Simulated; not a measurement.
**Worked example: C3H8O + Al(OH)2 → C3H7O + AlH(OH)2**

Species: C3H8O `CCOC`, singlet; Al(OH)2, doublet; C3H7O `[CH2]COC`, doublet; AlH(OH)2, singlet. A radical takes H: the energy is the difference in strength between the C–H bond broken and the Al–H bond made.

Shapes, held fixed at every level: PBE0-D4/def2-TZVP. Flexible molecules stand in one conformer, not always the lowest. Programs: an electronic-structure code. The zero-point and thermal change to 298 K, harmonic and unscaled (PBE0-D4/def2-TZVP), is -18.9 kJ/mol.

At CCSD(T)/CBS estimate; 1 Eh = 2625.50 kJ/mol:

| species | energy (Eh) |
| --- | --- |
| C3H8O | -194.128618 |
| Al(OH)2 | -393.637566 |
| C3H7O | -193.451681 |
| AlH(OH)2 | -394.281610 |

Work out ΔH(298 K) of the reaction at this level.


1. Products less reactants: (-193.451681) + (-394.281610) − [(-194.128618) + (-393.637566)] = 0.032893 Eh = +86.4 kJ/mol.
2. With the thermal change: +86.4 + (-18.9) = +67.5 kJ/mol.

Other levels give +38.5 (HF/def2-SVP) to +77.3 kJ/mol (MP2/def2-SVP). No measured value is set beside it here. Open shells run unrestricted. The CBS estimate extrapolates MP2 from def2-TZVPP and def2-QZVPP and adds CCSD(T) − MP2 in the triple-zeta set, cores frozen.

Timing: 20 of the runs behind this (inputs of 5 to 12 atoms) needed 0.3 s to 6.3 min of wall time each (median 12 s), on 2 to 4 threads of Intel Xeon 6975P-C (where recorded), plus one NVIDIA H100 GPU for one of the runs. Some hosts and some GPUs were shared, so the times are rough. The program was a development build.
